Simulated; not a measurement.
in.yaml

```yaml
crystal:
  periodic: [false, false, false]
  atoms:
    - {symbol: Hf, position_ang: [0.000000, 0.000000, 0.000000]}
    - {symbol: Cl, position_ang: [0.000000, 0.000000, 3.105600]}
basis:
  gaussian: {orbitals: def2-SVP}
total_charge: 1
magnetization: {spin_polarized: false, initial_magnetization: 6}
correlation: {method: bccd, electrons: valence}
scf: {lower_state_search: off}
```

```sh
$ dft run in.yaml --threads 1 --pin off --events-out ev --progress --plain --max-ram 2393MiB
```

Log:

```
these checks for a lower state are left out or cut short: stability, starts, cluster_reference, orbital_swaps, neighbouring_geometries, increment
482 factors; integrals over basis functions are off by at most 3.8e-4 eV
mean field evaluation 1: about -13773.2987 eV, gradient 1.5e1 eV
mean field evaluation 2: about -13773.3108 eV, gradient 1.5e1 eV
mean field evaluation 4: about -13774.2991 eV, gradient 1.9e0 eV
mean field evaluation 8: about -13774.3148 eV, gradient 8.4e-2 eV
mean field -13774.31494543 eV, -506.1967376787 hartree, gradient 2.3e-6 eV, S^2 12.000000; 0 other end points of the search recorded, 0 dependent functions left out
5 core orbitals not correlated: weight in the atoms' cores, before any rotation towards them, 1.000 or more for the frozen orbitals, at most 0.000 for the correlated occupied ones
reference -13774.31494543 eV, -506.1967376787 hartree; 12, 6 occupied and 33, 39 virtual orbitals, 482 factors
second order -6.16663473 eV of doubles, -0.17085329 eV of singles
cycle   1  -6.81480434 eV  change   -4.8e-1 eV  update   5.6e-2
cycle   2  -6.96074712 eV  change   -1.5e-1 eV  update   1.8e-2
cycle   3  -6.97785757 eV  change   -1.7e-2 eV  update   7.3e-3
cycle   4  -6.97397250 eV  change    3.9e-3 eV  update   3.3e-3
cycle   5  -6.97354928 eV  change    4.2e-4 eV  update   1.7e-3
cycle   6  -6.97396886 eV  change   -4.2e-4 eV  update   9.2e-4
cycle   7  -6.97428349 eV  change   -3.1e-4 eV  update   4.4e-4
cycle   8  -6.97437012 eV  change   -8.7e-5 eV  update   2.2e-4
cycle   9  -6.97431795 eV  change    5.2e-5 eV  update   1.3e-4
cycle  10  -6.97432986 eV  change   -1.2e-5 eV  update   7.2e-5
cycle  11  -6.97432992 eV  change   -6.2e-8 eV  update   3.2e-5
cycle  12  -6.97433399 eV  change   -4.1e-6 eV  update   1.8e-5
Total energy: -13781.28927942 eV, -506.4530397255 hartree
Checks for a lower state left out: stability, starts, cluster_reference, orbital_swaps, neighbouring_geometries, increment
```

Ran on 1 thread of Arm Neoverse V1, shared host: 1.8 s wall, 0.16 GiB peak host memory.
